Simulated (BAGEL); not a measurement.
**HF/STO-3G (density fitting with qzvpp-jkfit) run of C2H3P (SMILES C1=CP1)**

Aim: the vertical electron affinity of C2H3P at HF/STO-3G (density fitting with qzvpp-jkfit), from 2 runs. 

The calculation is run with BAGEL 1.2.2.

### 1 Starting point

C2H3P has 6 atoms, charge 0, and is taken as a singlet. As SMILES, `C1=CP1`. Geometry: relaxed at GFN2-xTB.

Bond lengths: C1–C2 1.305 Å, C1–P3 1.840 Å, C2–P3 1.840 Å, C1–H4 1.067 Å, C2–H5 1.067 Å, P3–H6 1.423 Å. Angles: C1–C2–P3 69.2°, C2–C1–P3 69.2°, C1–P3–C2 41.5°, C1–C2–H5 145.9°, P3–C2–H5 144.8°, C2–C1–H4 145.7°, P3–C1–H4 145.0°, C1–P3–H6 97.8°, C2–P3–H6 97.8°.

### 2 The energy at HF/STO-3G (density fitting with qzvpp-jkfit)

The input, input.json:

```json
{ "bagel" : [

{
  "title" : "molecule",
  "basis" : "sto-3g",
  "df_basis" : "qzvpp-jkfit",
  "angstrom" : true,
  "geometry" : [
    { "atom" : "C", "xyz" : [      -0.603620,      -0.486470,      -0.205780 ] },
    { "atom" : "C", "xyz" : [       0.359900,       0.263320,      -0.666110 ] },
    { "atom" : "P", "xyz" : [       0.787230,      -0.401010,       0.995240 ] },
    { "atom" : "H", "xyz" : [      -1.559280,      -0.915650,      -0.406320 ] },
    { "atom" : "H", "xyz" : [       0.708250,       0.847980,      -1.487300 ] },
    { "atom" : "H", "xyz" : [       0.307520,       0.691820,       1.770270 ] }
  ]
},

{
  "title" : "hf",
  "charge" : 0
},

{
  "title" : "print",
  "file" : "orbitals.molden",
  "orbitals" : true
}

]}
```

Started as:

```sh
$ BAGEL_NUM_THREADS=1 BAGEL input.json > input.out
```

The program printed:

```text
* using 1 threads per process

  ===============================================================
  ===============================================================

  *** Geometry ***

  { "atom" : "C", "xyz" : [     -1.140676,     -0.919295,     -0.388868 ] },
  { "atom" : "C", "xyz" : [      0.680112,      0.497603,     -1.258765 ] },
  { "atom" : "P", "xyz" : [      1.487649,     -0.757799,      1.880731 ] },
  { "atom" : "H", "xyz" : [     -2.946612,     -1.730328,     -0.767834 ] },
  { "atom" : "H", "xyz" : [      1.338399,      1.602450,     -2.810590 ] },
  { "atom" : "H", "xyz" : [      0.581129,      1.307350,      3.345325 ] },

  Number of auxiliary basis functions:      332

  Since a DF basis is specified, we compute 2- and 3-index integrals:
    o Being stored without compression. Storage requirement is 0.001 GB

  Number of basis functions:       22
  Number of electrons      :       30

    * METHOD: MOLECULE                             0.06

  *** RHF ***

  === Nuclear Repulsion ===
    89.4807621469

      * DIIS with orbital gradients will be used.

  === RHF iteration (sto-3g) ===
      0       -413.32501696          0.00775089           0.01
      1       -413.33943154          0.00203614           0.01
      2       -413.34050871          0.00057036           0.01
      3       -413.34057646          0.00004609           0.01
      4       -413.34057728          0.00000896           0.01
      5       -413.34057732          0.00000196           0.01
      6       -413.34057732          0.00000076           0.01
      7       -413.34057732          0.00000030           0.01
      8       -413.34057732          0.00000005           0.01
      9       -413.34057732          0.00000001           0.01
     10       -413.34057732          0.00000001           0.01
    * SCF iteration converged.

    * Permanent dipole moment:
           (    0.102428,    -0.087512,     0.073483) a.u.

    * METHOD: HF                                   0.10

    * METHOD: PRINT                                0.00

  ===============================================================
```

Wall time 0.32 s (1 thread of Arm Neoverse V2, shared host).

### 3 The doublet anion at the same level

The input, hf.json:

```json
{ "bagel": [

{
  "title": "molecule",
  "basis": "sto-3g",
  "df_basis": "qzvpp-jkfit",
  "angstrom": true,
  "geometry": [
    { "atom": "C", "xyz": [   -0.603620,   -0.486470,   -0.205780 ] },
    { "atom": "C", "xyz": [    0.359900,    0.263320,   -0.666110 ] },
    { "atom": "P", "xyz": [    0.787230,   -0.401010,    0.995240 ] },
    { "atom": "H", "xyz": [   -1.559280,   -0.915650,   -0.406320 ] },
    { "atom": "H", "xyz": [    0.708250,    0.847980,   -1.487300 ] },
    { "atom": "H", "xyz": [    0.307520,    0.691820,    1.770270 ] }
  ]
},
{ "title": "uhf", "charge": -1, "nopen": 1 },
{ "title": "print", "file": "orbitals.molden", "orbitals": true }

]}
```

Started as:

```sh
$ BAGEL_NUM_THREADS=1 BAGEL hf.json > hf.out
```

The program printed:

```text
* using 1 threads per process

  ===============================================================
  ===============================================================

  *** Geometry ***

  { "atom" : "C", "xyz" : [     -1.140676,     -0.919295,     -0.388868 ] },
  { "atom" : "C", "xyz" : [      0.680112,      0.497603,     -1.258765 ] },
  { "atom" : "P", "xyz" : [      1.487649,     -0.757799,      1.880731 ] },
  { "atom" : "H", "xyz" : [     -2.946612,     -1.730328,     -0.767834 ] },
  { "atom" : "H", "xyz" : [      1.338399,      1.602450,     -2.810590 ] },
  { "atom" : "H", "xyz" : [      0.581129,      1.307350,      3.345325 ] },

  Number of auxiliary basis functions:      332

  Since a DF basis is specified, we compute 2- and 3-index integrals:
    o Being stored without compression. Storage requirement is 0.001 GB

  Number of basis functions:       22
  Number of electrons      :       30

    * METHOD: MOLECULE                             0.06

  *** Open-shell HF ***

  === Nuclear Repulsion ===
    89.4807621469

      * DIIS with orbital gradients will be used.

  === UHF iteration (sto-3g) ===
      0       -413.01113702          0.03230239           0.01
      1       -413.06348251          0.00890160           0.01
      2       -413.06755138          0.00239407           0.02
      3       -413.06815476          0.00055201           0.01
      4       -413.06846035          0.00015790           0.01
      5       -413.06862757          0.00012413           0.01
      6       -413.06876522          0.00007209           0.01
      7       -413.06877115          0.00001287           0.01
      8       -413.06877910          0.00000756           0.01
      9       -413.06878099          0.00000597           0.01
     10       -413.06878517          0.00000278           0.01
     11       -413.06878584          0.00000128           0.01
     12       -413.06878604          0.00000053           0.01
     13       -413.06878606          0.00000013           0.01
     14       -413.06878606          0.00000006           0.01
     15       -413.06878606          0.00000003           0.01
     16       -413.06878606          0.00000001           0.01
     17       -413.06878606          0.00000000           0.01
    * SCF iteration converged.

    * S^2 (UHF) is 0.7778

    * Permanent dipole moment:
           (   -0.389626,     0.187370,    -0.509503) a.u.

    * METHOD: UHF                                  0.29

    * METHOD: PRINT                                0.00

  ===============================================================
```

It took 0.5 s on 1 thread of Arm Neoverse V2, shared host.

### 4 What came out

Level: HF/STO-3G (density fitting with qzvpp-jkfit).

```
                                         quantity          value
                      singlet C2H3P: total energy  -413.34058 Eh
                     singlet C2H3P: dipole moment         0.39 D
                       singlet C2H3P: HOMO energy       -6.97 eV
                       singlet C2H3P: LUMO energy        8.97 eV
                     singlet C2H3P: HOMO–LUMO gap       15.94 eV
                      doublet anion: total energy  -413.06879 Eh
                              doublet anion: ⟨S²⟩          0.778
vertical electron affinity (to the doublet anion)      -7.396 eV
```

The anion lies 7.40 eV (714 kJ/mol) above the neutral: the electron isn't bound at this level, and such a value depends on the basis. Without diffuse functions anions come out too high. Hartree–Fock misses the correlation that binds many anions. In a minimal basis such a difference can be off by several eV, whatever the method.
